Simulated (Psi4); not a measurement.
# C5H10 (3-methyl-1-butene) at B2PLYP/def2-SVP (density fitting for correlation)

Aim: the vertical singlet–triplet gap of C5H10 (3-methyl-1-butene) at B2PLYP/def2-SVP (density fitting for correlation), from 2 runs. 

The results are computed with Psi4 1.11.

### 1 Starting point

The species is C5H10 (15 atoms), meant as a singlet with charge 0. SMILES: `C=CC(C)C`. The coordinates come from a PBE0-D4/def2-TZVP relaxation. This is one conformer, not always the lowest.

Bond lengths: C1–C2 1.326 Å, C2–C3 1.499 Å, C3–C4 1.528 Å, C3–C5 1.518 Å, C1–H6 1.084 Å, C1–H7 1.084 Å, C2–H8 1.089 Å, C3–H9 1.100 Å, C4–H10 1.093 Å, C4–H11 1.093 Å, C4–H12 1.094 Å, C5–H13 1.092 Å, C5–H14 1.094 Å, C5–H15 1.092 Å. Some angles: C1–C2–C3 127.0°, C2–C3–C4 109.9°, C2–C3–C5 113.9°, C4–C3–C5 111.1°, C1–C2–H8 118.4°, C3–C2–H8 114.6°, C2–C1–H6 121.1°, C2–C1–H7 122.2°, C2–C3–H9 106.5°, C4–C3–H9 107.0°.

### 2 The energy at B2PLYP/def2-SVP (density fitting for correlation)

calc.inp reads:

```
memory 1600 MB

molecule molecule1 {
  0 1
  C
  C 1 R2
  C 2 R3 1 A3
  C 3 R4 2 A4 1 D4
  C 3 R5 2 A5 1 D5
  H 1 R6 2 A6 3 D6
  H 1 R7 6 A7 2 D7
  H 2 R8 1 A8 6 D8
  H 3 R9 2 A9 8 D9
  H 4 R10 3 A10 9 D10
  H 4 R11 10 A11 3 D11
  H 4 R12 10 A12 11 D12
  H 5 R13 3 A13 9 D13
  H 5 R14 13 A14 3 D14
  H 5 R15 13 A15 14 D15

  R2 = 1.325773
  R3 = 1.498705
  A3 = 126.96948
  R4 = 1.527988
  A4 = 109.86986
  D4 = -123.86911
  R5 = 1.518258
  A5 = 113.92658
  D5 = 1.5689
  R6 = 1.083727
  A6 = 121.05766
  D6 = 179.38771
  R7 = 1.084364
  A7 = 116.70918
  D7 = -179.92819
  R8 = 1.089404
  A8 = 118.40206
  D8 = 0.29904
  R9 = 1.099829
  A9 = 106.51623
  D9 = -60.35292
  R10 = 1.092801
  A10 = 111.41608
  D10 = 60.90823
  R11 = 1.092818
  A11 = 107.98549
  D11 = 122.03653
  R12 = 1.093503
  A12 = 107.8053
  D12 = 116.59331
  R13 = 1.092262
  A13 = 111.69842
  D13 = -60.28127
  R14 = 1.093854
  A14 = 107.99399
  D14 = 122.31242
  R15 = 1.09226
  A15 = 107.91851
  D15 = 116.12257
  symmetry c1
  no_reorient
  no_com
}

set {
  basis                def2-SVP
  puream               true
  e_convergence        1e-09
  d_convergence        1e-08
  scf_type             pk
  dft_radial_points    99
  dft_spherical_points 590
  num_frozen_docc      5
}

energy("b2plyp")
```

Command:

```
$ psi4 -n 1 calc.inp calc.out
```

calc.out:

```text
[...]
  Running in c1 symmetry.
[...]
  Nuclear repulsion =  177.632663793573215
[...]
  Multiplicity = 1
[...]
  Nalpha       = 20
  Nbeta        = 20
[...]
    Number of basis functions: 120
[...]
   @RKS iter   1:  -195.63552931107051   -3.78069e-01   5.74337e-03 ADIIS/DIIS
[...]
   @RKS iter  12:  -195.91376379047185   -1.10845e-12   2.31860e-09 DIIS
[...]
    Orbital Energies [Eh]
    ---------------------
    Doubly Occupied:
       1A    -10.625009     2A    -10.620879     3A    -10.613189
       4A    -10.612307     5A    -10.610557     6A     -0.927849
       7A     -0.837649     8A     -0.780939     9A     -0.700566
      10A     -0.608029    11A     -0.552518    12A     -0.516807
      13A     -0.508923    14A     -0.460986    15A     -0.444330
      16A     -0.440987    17A     -0.404887    18A     -0.392859
      19A     -0.385480    20A     -0.301380
[...]
  @RKS Final Energy:  -195.91376379047185
   => Energetics <=
    Nuclear Repulsion Energy =            177.6326637935732151
    One-Electron Energy =                -613.7877795182653244
    Two-Electron Energy =                 255.0007761860573510
    DFT Exchange-Correlation Energy =     -14.7594242518370766
    Empirical Dispersion Energy =           0.0000000000000000
    VV10 Nonlocal Energy =                  0.0000000000000000
    Total Energy =                       -195.9137637904718474
[...]
 Multipole Moments:
 ------------------------------------------------------------------------------------
     Multipole            Electronic (a.u.)      Nuclear  (a.u.)        Total (a.u.)
 ------------------------------------------------------------------------------------
 L = 1.  Multiply by 2.5417464519 to convert [e a0] to [Debye]
 Dipole X            :          0.9468088           -0.9351037            0.0117050
 Dipole Y            :          1.8736763           -1.9288411           -0.0551648
 Dipole Z            :         -0.8846487            1.0234244            0.1387758
 Magnitude           :                                                    0.1497961
[...]
```

It took 43 s on 1 thread of Intel Xeon Platinum 8488C (Sapphire Rapids), shared host; peak memory 0.78 GiB.

### 3 The triplet

run_ase.py reads:

```python
import numpy as np
from ase.calculators.psi4 import Psi4
from ase import Atoms

mol = Atoms(['C', 'C', 'C', 'C', 'C', 'H', 'H', 'H', 'H', 'H', 'H', 'H', 'H', 'H', 'H'], positions=[
    [-1.650600, 0.611500, 1.131300],
    [-0.550400, -0.127700, 1.102700],
    [0.571800, -0.035700, 0.113600],
    [0.789600, -1.393500, -0.552500],
    [0.391400, 1.059600, -0.922200],
    [-2.409300, 0.455700, 1.889300],
    [-1.838800, 1.396700, 0.407500],
    [-0.426900, -0.902500, 1.858500],
    [1.480200, 0.189200, 0.691400],
    [0.944200, -2.181400, 0.188800],
    [1.663700, -1.370700, -1.208000],
    [-0.080500, -1.667700, -1.155400],
    [0.280400, 2.041400, -0.456600],
    [-0.494200, 0.875200, -1.537200],
    [1.255500, 1.099700, -1.589100],
])
calc = Psi4(atoms=mol, method='b2plyp', basis='def2-SVP', memory='1600MB', num_threads=1, charge=0, multiplicity=3, label='psi4-calc', reference='uks')
calc.psi4.set_options({'puream': True, 'e_convergence': 1e-09, 'd_convergence': 1e-08, 'scf_type': 'pk', 'dft_radial_points': 99, 'dft_spherical_points': 590, 'num_frozen_docc': 5, 'maxiter': 100})
mol.calc = calc

print(f'energy: {mol.get_potential_energy():.6f} eV')
```

Command:

```
$ python run_ase.py
```

psi4-calc.dat:

```text
[...]
  Running in c1 symmetry.
[...]
  Nuclear repulsion =  177.632677160204679
[...]
  Multiplicity = 3
[...]
  Nalpha       = 21
  Nbeta        = 19
[...]
    Number of basis functions: 120
[...]
   @UKS iter   1:  -195.45547468015994   -1.98013e-01   5.74845e-03 DIIS/ADIIS
[...]
   @UKS iter  15:  -195.75839642668927   -2.13163e-12   3.64600e-09 DIIS
[...]
   @S^2 Observed:                2.010395401E+00
[...]
    Orbital Energies [Eh]
    ---------------------
    Alpha Occupied:
       1A    -10.622470     2A    -10.616369     3A    -10.611407
       4A    -10.610587     5A    -10.607284     6A     -0.943688
       7A     -0.862912     8A     -0.780984     9A     -0.709391
      10A     -0.618932    11A     -0.559241    12A     -0.520099
      13A     -0.517894    14A     -0.463757    15A     -0.447832
      16A     -0.443280    17A     -0.421109    18A     -0.395192
      19A     -0.385261    20A     -0.378198    21A     -0.146341
    Alpha Virtual:
      22A      0.107673    23A      0.135548    24A      0.148260
      25A      0.157920    26A      0.173767    27A      0.188991
[...]
  @UKS Final Energy:  -195.75839642668927
   => Energetics <=
    Nuclear Repulsion Energy =            177.6326771602046790
    One-Electron Energy =                -613.5971613865538075
    Two-Electron Energy =                 254.9950092492868805
    DFT Exchange-Correlation Energy =     -14.7889214496270469
    Empirical Dispersion Energy =           0.0000000000000000
    VV10 Nonlocal Energy =                  0.0000000000000000
    Total Energy =                       -195.7583964266892735
[...]
 Multipole Moments:
 ------------------------------------------------------------------------------------
     Multipole            Electronic (a.u.)      Nuclear  (a.u.)        Total (a.u.)
 ------------------------------------------------------------------------------------
 L = 1.  Multiply by 2.5417464519 to convert [e a0] to [Debye]
 Dipole X            :         -0.9609136            1.0199248            0.0590112
 Dipole Y            :          0.2374060           -0.2350153            0.0023906
 Dipole Z            :          2.1162130           -2.1323147           -0.0161017
 Magnitude           :                                                    0.0612153
[...]
```

On the terminal:

```text
energy: -5332.753836 eV
```

It took 75 s on 1 thread of Intel Xeon Platinum 8488C (Sapphire Rapids), shared host; peak memory 0.79 GiB.

### 4 Outcome

Level: B2PLYP/def2-SVP (density fitting for correlation), 5 core orbitals frozen.

| quantity | value |
| --- | --- |
| singlet: total energy | -196.14613 Eh |
| singlet: HOMO energy (SCF part's orbitals) | -8.20 eV |
| singlet: LUMO energy (SCF part's orbitals) | 2.18 eV |
| singlet: HOMO–LUMO gap (SCF part's orbitals) | 10.38 eV |
| triplet: total energy | -195.97509 Eh |
| triplet: HOMO energy (SCF part's orbitals) (highest over α and β) | -3.98 eV |
| triplet: LUMO energy (SCF part's orbitals) (lowest over α and β) | -1.89 eV |
| triplet: ⟨S²⟩ | 2.010 |
| vertical energy of the triplet above the singlet | 4.654 eV |

**Reading.** At this shape the triplet lies 4.65 eV (449 kJ/mol) above the singlet.
